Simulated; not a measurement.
Results of PBE (plane waves, PAW) for rock-salt HfN.

Settings: plane-wave cutoff 520 eV, 16×16×16 k mesh, Fermi–Dirac smearing 0.1 eV, perturbation theory, force constants from a 4×4×4 q mesh, scalar-relativistic PAW data made under PBE.

Quasi-harmonic results against temperature at zero pressure (zero-point motion included, B isothermal):

```csv
T (K),a (Å),linear α (10⁻⁶/K),B (GPa),C_P (J/K per mol of atoms),Grüneisen γ
100,4.5567,3.59,257.6,10.20,1.94
300,4.5620,7.40,251.5,20.74,1.95
500,4.5695,8.75,243.9,24.01,1.97
600,4.5736,9.16,240.0,24.83,1.98
700,4.5779,9.51,235.9,25.44,1.99
900,4.5869,10.14,227.4,26.39,2.01
1000,4.5916,10.45,223.0,26.81,2.02
```

The crystal is taken as a harmonic solid at every temperature: melting, phase changes and anharmonicity beyond the change of volume are not seen, nor the electrons' share in a metal.

The program is a code for electronic structure.
